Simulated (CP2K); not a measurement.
# CH7BN− (SMILES C[BH2-]N): PM3

Aim: the energy change on altering one bond length of CH7BN− at PM3, from 2 runs. 

The results are computed with CP2K 2026.2.

7 further runs of the same task are left out: 2 that didn't finish, 5 set aside as unsound or not needed.

**1. The molecule**

CH7BN−: 10 atoms, total charge -1, spin state singlet. SMILES: `C[BH2-]N`. The shape is that of a GFN2-xTB optimisation. This is one conformer, not always the lowest.

Bond lengths: C1–B2 1.645 Å, B2–N3 1.567 Å, C1–H4 1.096 Å, C1–H5 1.092 Å, C1–H6 1.095 Å, B2–H7 1.227 Å, B2–H8 1.253 Å, N3–H9 1.019 Å, N3–H10 1.019 Å. Some angles: C1–B2–N3 109.0°, C1–B2–H7 110.9°, C1–B2–H8 109.3°, N3–B2–H7 108.2°, N3–B2–H8 111.1°, B2–C1–H4 111.8°, B2–C1–H5 111.9°, B2–C1–H6 112.2°, B2–N3–H9 108.8°, B2–N3–H10 108.6°.

**2. Energy and gradient at PM3**

The input, molecule.pdb:

```
HETATM    1 C    MOL A   1      -0.983   0.402  -0.624  1.00  0.00           C
HETATM    2 B    MOL A   1       0.230  -0.561  -0.069  1.00  0.00           B
HETATM    3 N    MOL A   1       1.271   0.323   0.700  1.00  0.00           N
HETATM    4 H    MOL A   1      -1.727  -0.168  -1.192  1.00  0.00           H
HETATM    5 H    MOL A   1      -0.610   1.188  -1.284  1.00  0.00           H
HETATM    6 H    MOL A   1      -1.522   0.900   0.189  1.00  0.00           H
HETATM    7 H    MOL A   1       0.810  -1.113  -0.999  1.00  0.00           H
HETATM    8 H    MOL A   1      -0.251  -1.445   0.678  1.00  0.00           H
HETATM    9 H    MOL A   1       1.979  -0.285   1.108  1.00  0.00           H
HETATM   10 H    MOL A   1       0.803   0.759   1.493  1.00  0.00           H
END
```

The input, run.inp:

```
&GLOBAL
 PROJECT_NAME run
 RUN_TYPE ENERGY_FORCE
 PRINT_LEVEL MEDIUM
&END

&FORCE_EVAL
 METHOD Quickstep
 &DFT
  CHARGE -1
  &QS
   METHOD PM3
   EPS_DEFAULT 1.0E-10
   &SE
    &COULOMB
     CUTOFF [angstrom] 50
     RC_RANGE [angstrom] 0
    &END
    &EXCHANGE
     CUTOFF [angstrom] 50
     RC_RANGE [angstrom] 0
    &END
   &END
  &END
  &POISSON
   PERIODIC NONE
   POISSON_SOLVER ANALYTIC
  &END
  ! self-consistent field
  &SCF
   SCF_GUESS ATOMIC
   EPS_SCF 1.0E-07
   MAX_SCF 100
   ADDED_MOS 2
   &DIAGONALIZATION
    ALGORITHM STANDARD
   &END
   &MIXING
    METHOD DIRECT_P_MIXING
    ALPHA 0.4
   &END
  &END
  ! extra output
  &PRINT
   &MOMENTS
    PERIODIC F
    REFERENCE COM
    MAX_MOMENT 1
   &END
   &MO ON
    ENERGIES T
    OCCUPATION_NUMBERS T
    NDIGITS 6
    &EACH
     QS_SCF 0
    &END
    ADD_LAST NUMERIC
   &END
   &HIRSHFELD OFF
   &END
  &END
 &END
 ! atoms, cell and kinds
 &SUBSYS
  &CELL
   ABC 13.7 12.6 12.8
   PERIODIC NONE
  &END
  &TOPOLOGY
   COORD_FILE_NAME molecule.pdb
   COORD_FILE_FORMAT PDB
   CONN_FILE_FORMAT OFF
   &CENTER_COORDINATES
   &END
  &END
 &END
 &PRINT
  &FORCES ON
  &END
 &END
&END
```

Started as:

```bash
$ OMP_NUM_THREADS=1 cp2k.psmp -i run.inp -o run.out
```

Output:

```text
CP2K| version string:                                       CP2K version 2026.2
[...]
 GLOBAL| Method name                                                        CP2K
[...]
 GLOBAL| Run type                                                   ENERGY_FORCE
[...]
                             - Atoms:                                         10
[...]
                             - Spherical basis functions:                     19
[...]
 Number of electrons:                                                         20
[...]
     1 P_Mix/Diag. 0.40E+00    0.0     0.75488724       -11.4282860336 -1.14E+01
[...]
    22 DIIS/Diag.  0.74E-07    0.0     0.00000009       -16.4699295878  3.55E-15
  *** SCF run converged in    22 steps ***
  Core-core repulsion energy [eV]:                            958.92348008046463
  Core Hamiltonian energy [eV]:                              -676.36695341538552
  Two-electron integral energy [eV]:                        -1461.45220553654644
  Electronic energy [eV]:                                   -1407.09305618365852
  Total energy [eV]:                                         -448.16957610319406
  Atomic reference energy [eV]:                               446.47741021671703
  Heat of formation [kcal/mol]:                               -39.02227545633946
[...]
 SE_DIPOLE| Moment [Debye]          0.77138583      -1.52420047      -0.97264110
 SE_DIPOLE| Derivative [a.u.]       0.00000000       0.00000000       0.00000000
 ENERGY| Total FORCE_EVAL ( QS ) energy [hartree]            -16.469929587767471
 FORCES| Atomic forces [hartree/bohr]
 FORCES|   Atom     x               y               z               |f|
 FORCES|      1  6.03028166E-03 -7.98933858E-03  2.67599870E-03   1.03612160E-02
 FORCES|      2 -8.83744019E-03  1.10475848E-02  7.52099058E-03   1.60223213E-02
 FORCES|      3  6.42410075E-03  2.30268325E-03  1.03541354E-02   1.24007879E-02
 FORCES|      4  3.13615220E-03 -2.10778421E-03  1.37326203E-03   4.02045439E-03
 FORCES|      5  3.09591040E-03 -7.22513044E-04 -3.47684916E-04   3.19805740E-03
 FORCES|      6  2.24117647E-03 -1.91107594E-03  2.04206744E-03   3.58400930E-03
 FORCES|      7 -5.22782408E-03 -4.63136880E-04  5.02514128E-03   7.26613276E-03
 FORCES|      8  4.57097039E-03  5.11597399E-03 -1.00317634E-02   1.21533220E-02
 FORCES|      9 -1.30933362E-02  3.75206410E-03 -7.04766626E-03   1.53356786E-02
 FORCES|     10  1.66000858E-03 -9.02445752E-03 -1.15644809E-02   1.47625770E-02
 FORCES| Sum     1.94289029E-16 -1.66533454E-16 -2.49800181E-16
 FORCES| Total atomic force                                       3.57605576E-16
[...]
```

It took 0.28 s on 1 thread of Arm Neoverse V1, shared host.

**3. The distorted shape, same level**

The input, molecule.pdb:

```
HETATM    1 C    MOL A   1      -1.207  -0.070  -0.228  1.00  0.00           C
HETATM    2 B    MOL A   1       0.006  -1.033   0.327  1.00  0.00           B
HETATM    3 N    MOL A   1       1.048  -0.149   1.096  1.00  0.00           N
HETATM    4 H    MOL A   1      -1.950  -0.640  -0.795  1.00  0.00           H
HETATM    5 H    MOL A   1      -0.610   1.188  -1.284  1.00  0.00           H
HETATM    6 H    MOL A   1      -1.746   0.428   0.585  1.00  0.00           H
HETATM    7 H    MOL A   1       0.587  -1.585  -0.603  1.00  0.00           H
HETATM    8 H    MOL A   1      -0.475  -1.917   1.075  1.00  0.00           H
HETATM    9 H    MOL A   1       1.755  -0.757   1.505  1.00  0.00           H
HETATM   10 H    MOL A   1       0.580   0.287   1.889  1.00  0.00           H
END
```

The input, gas.inp:

```
&GLOBAL
  PROJECT gas
  RUN_TYPE ENERGY_FORCE
  PRINT_LEVEL MEDIUM
&END GLOBAL
&FORCE_EVAL
  METHOD Quickstep
  &DFT
    CHARGE -1
    &QS
      METHOD PM3
      EPS_DEFAULT 1.0E-10
      &SE
        &COULOMB
          CUTOFF [angstrom] 50
          RC_RANGE [angstrom] 0
        &END COULOMB
        &EXCHANGE
          CUTOFF [angstrom] 50
          RC_RANGE [angstrom] 0
        &END EXCHANGE
      &END SE
    &END QS
    &POISSON
      PERIODIC NONE
      POISSON_SOLVER ANALYTIC
    &END POISSON
    # self-consistent field
    &SCF
      SCF_GUESS ATOMIC
      EPS_SCF 1.0E-07
      MAX_SCF 100
      ADDED_MOS 2
      &DIAGONALIZATION
        ALGORITHM STANDARD
      &END DIAGONALIZATION
      &MIXING
        METHOD DIRECT_P_MIXING
        ALPHA 0.4
      &END MIXING
    &END SCF
    &PRINT
      &MOMENTS
        PERIODIC F
        REFERENCE COM
        MAX_MOMENT 1
      &END MOMENTS
      &MO ON
        ENERGIES T
        OCCUPATION_NUMBERS T
        NDIGITS 6
        &EACH
          QS_SCF 0
        &END EACH
        ADD_LAST NUMERIC
      &END MO
      &HIRSHFELD OFF
      &END HIRSHFELD
    &END PRINT
  &END DFT
  # atoms, cell and kinds
  &SUBSYS
    # vacuum box
    &CELL
      ABC 13.7 13.1 13.2
      PERIODIC NONE
    &END CELL
    &TOPOLOGY
      COORD_FILE_NAME molecule.pdb
      COORD_FILE_FORMAT PDB
      CONN_FILE_FORMAT OFF
      &CENTER_COORDINATES
      &END CENTER_COORDINATES
    &END TOPOLOGY
  &END SUBSYS
  # extra output
  &PRINT
    &FORCES ON
    &END FORCES
  &END PRINT
&END FORCE_EVAL
```

Started as:

```bash
$ OMP_NUM_THREADS=1 cp2k.psmp -i gas.inp -o gas.out
```

Output:

```text
CP2K| version string:                                       CP2K version 2026.2
[...]
 GLOBAL| Method name                                                        CP2K
[...]
 GLOBAL| Run type                                                   ENERGY_FORCE
[...]
                             - Atoms:                                         10
[...]
                             - Spherical basis functions:                     19
[...]
 Number of electrons:                                                         20
[...]
     1 P_Mix/Diag. 0.40E+00    0.0     0.75492086       -11.5478597217 -1.15E+01
[...]
    22 DIIS/Diag.  0.55E-07    0.0     0.00000009       -16.3691631798  4.26E-14
  *** SCF run converged in    22 steps ***
  Core-core repulsion energy [eV]:                            937.34538273171029
  Core Hamiltonian energy [eV]:                              -668.91637390282710
  Two-electron integral energy [eV]:                        -1427.71318304774013
  Electronic energy [eV]:                                   -1382.77296542669706
  Total energy [eV]:                                         -445.42758269498682
  Atomic reference energy [eV]:                               446.47741021671703
  Heat of formation [kcal/mol]:                                24.20959969822486
[...]
 SE_DIPOLE| Moment [Debye]          0.99549337      -0.64502664      -1.70797333
 SE_DIPOLE| Derivative [a.u.]       0.00000000       0.00000000       0.00000000
 ENERGY| Total FORCE_EVAL ( QS ) energy [hartree]            -16.369163179757443
 FORCES| Atomic forces [hartree/bohr]
 FORCES|   Atom     x               y               z               |f|
 FORCES|      1  4.37312311E-02  4.79942938E-02 -4.55165979E-02   7.92945994E-02
 FORCES|      2 -7.63847562E-03  1.97786110E-02  1.91350081E-03   2.12885239E-02
 FORCES|      3  4.72777888E-03  4.63501882E-04  1.02777633E-02   1.13225062E-02
 FORCES|      4  5.81116508E-03  5.12537897E-03 -4.89658868E-03   9.16600948E-03
 FORCES|      5 -3.84366028E-02 -7.93053677E-02  6.63944703E-02   1.10340108E-01
 FORCES|      6  5.56109769E-03  5.36450616E-03 -4.52776528E-03   8.95569050E-03
 FORCES|      7 -5.84533446E-03 -2.80047386E-04  6.02543751E-03   8.39953920E-03
 FORCES|      8  3.28996157E-03  5.86770457E-03 -1.05217877E-02   1.24884675E-02
 FORCES|      9 -1.28462677E-02  3.78210851E-03 -7.29178751E-03   1.52479869E-02
 FORCES|     10  1.64544634E-03 -8.79068983E-03 -1.18566449E-02   1.48513888E-02
 FORCES| Sum    -4.44089210E-16  0.00000000E+00  2.49800181E-16
 FORCES| Total atomic force                                       5.09524638E-16
[...]
```

Run time: 0.28 s. Hardware: 1 thread of Arm Neoverse V1, shared host.

**4. Outcome**

Level: PM3.

```
                                                         quantity           value
                                        first shape: total energy    -16.46993 Eh
                                         first shape: HOMO energy        -2.94 eV
                                         first shape: LUMO energy         9.02 eV
                                       first shape: HOMO–LUMO gap        11.97 eV
           first shape: heat of formation at this unrelaxed shape  -39.0 kcal/mol
                            first shape: largest force on an atom      0.824 eV/Å
                                    distorted shape: total energy    -16.36916 Eh
                                     distorted shape: HOMO energy        -3.07 eV
                                     distorted shape: LUMO energy         6.54 eV
                                   distorted shape: HOMO–LUMO gap         9.61 eV
       distorted shape: heat of formation at this unrelaxed shape   24.2 kcal/mol
                        distorted shape: largest force on an atom      5.674 eV/Å
energy change with the C1–H5 bond stretched from 1.092 to 1.748 Å        2.742 eV
```

What this shows: With the C1–H5 bond stretched from 1.092 to 1.748 Å the energy rises by 2.74 eV (63 kcal/mol). The first shape isn't relaxed at this level, so the change isn't measured from a minimum. The largest force (first shape) is 0.82 eV/Å: the shape isn't a stationary point for this species at this level.
